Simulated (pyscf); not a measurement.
Elimination: H₃C–O–CH₃ -> CH₄ + H₂C=O

Gas phase, singlet surface, charge 0. Bonds broken: C1–O2, C3–H7. Bonds formed: C1–H7. Optimised with ωB97X-D3(BJ)/def2-SVP in PySCF. MP2 and CC: frozen core, UHF for open shells. ΔMP2 is the change of the MP2 total energy from the triple- to the quadruple-zeta basis.

Transition state (Å):

```xyz
9

C     -0.7220    -0.9571    -0.1304
O      0.4644     0.9566    -0.3241
C      0.0061     1.2418     0.8627
H     -1.2842    -0.0868    -0.4322
H      0.2375    -0.9510     0.3635
H     -1.0707    -1.9289    -0.5168
H     -0.7056     0.2926     1.1940
H      0.7393     1.2506     1.7025
H     -0.7242     2.0809     0.9377
```

One imaginary mode, 1075i cm⁻¹; descent along it reached the two sides named, in the forms told below.

```tsv
bond	change	reactant side (Å)	saddle	product side
C1–O2	breaks	1.400	2.260	3.6
C3–H7	breaks	1.105	1.232	3.1
C1–H7	forms	2.430	1.821	1.100
```

Electronic energies relative to the reactant's lowest minimum found (kcal/mol):

```json
[
 {"level": "ωB97X-D3(BJ)/def2-TZVP", "barrier": "105.1", "reaction energy": "+5.4", "reverse barrier": "99.7"},
 {"level": "PBE/def2-TZVP", "barrier": "86.0", "reaction energy": "+3.6", "reverse barrier": "82.4"},
 {"level": "r²SCAN/def2-TZVP", "barrier": "91.9", "reaction energy": "+5.1", "reverse barrier": "86.8"},
 {"level": "B3LYP-D3(BJ)/def2-TZVP", "barrier": "94.5", "reaction energy": "+3.0", "reverse barrier": "91.4"},
 {"level": "PBE0-D3(BJ)/def2-TZVP", "barrier": "98.9", "reaction energy": "+7.5", "reverse barrier": "91.5"},
 {"level": "M06-2X/def2-TZVP", "barrier": "106.6", "reaction energy": "+7.4", "reverse barrier": "99.2"},
 {"level": "ωB97M-D3(BJ)/def2-TZVP", "barrier": "101.7", "reaction energy": "+3.8", "reverse barrier": "97.9"},
 {"level": "HF/def2-TZVP", "barrier": "126.2", "reaction energy": "+0.5", "reverse barrier": "125.7"},
 {"level": "MP2/def2-QZVPP", "barrier": "99.8", "reaction energy": "+4.2", "reverse barrier": "95.6"},
 {"level": "CCSD/def2-TZVPP", "barrier": "103.6", "reaction energy": "+3.5", "reverse barrier": "100.1"},
 {"level": "CCSD(T)/def2-TZVPP", "barrier": "93.8", "reaction energy": "+3.2", "reverse barrier": "90.5"},
 {"level": "CCSD(T)/def2-TZVPP + ΔMP2(QZVPP)", "barrier": "93.5", "reaction energy": "+3.7", "reverse barrier": "89.8"}
]
```

With CCSD(T)/def2-TZVPP + ΔMP2(QZVPP) energies and thermal terms (ideal gas, 1 atm, RRHO with modes under 100 cm⁻¹ raised to 100, one conformer, R ln 2 for rigid chiral ones), in kcal/mol:

```csv
T (K),ΔH‡,ΔG‡,ΔH,ΔG
298,89.1,88.8,-0.1,-10.2
600,89.3,88.5,-0.1,-20.5
900,89.4,88.1,-0.8,-30.5
1200,89.3,87.7,-1.7,-40.3
```

On the reactant side the descent ends with a methyl group turned to the eclipsed form (the top of the methyl rotation, not a second conformer), 2.5 kcal/mol over the lowest minimum found and 102.6 kcal/mol under the saddle at ωB97X-D3(BJ). The same reactants have a lower exit, to CH₃• + H₃C–O• (no saddle counted: cutting one bond costs +88.4 kcal/mol at ωB97M-D3(BJ), against +101.7 kcal/mol here). H₃C–O–CH₃ lies 11.4 kcal/mol over its isomer H₃C–CH₂–OH, and others may lie lower still (electronic energy, ωB97M-D3(BJ)). This is the saddle that the search found; another between the same sides may lie lower. The saddle, with its C–O bond nearly cut, was run as a closed shell, and that solution is unstable to symmetry breaking: a lower, diradical-like one exists. All barriers here, DFT included, belong to the closed-shell solution and need care; the reaction energies don't rest on it. The CCSD(T) − MP2 part came from the unnamed code, without density fitting, on the same reference. The largest closed-shell T1 diagnostic is 0.042, which may signal static correlation.
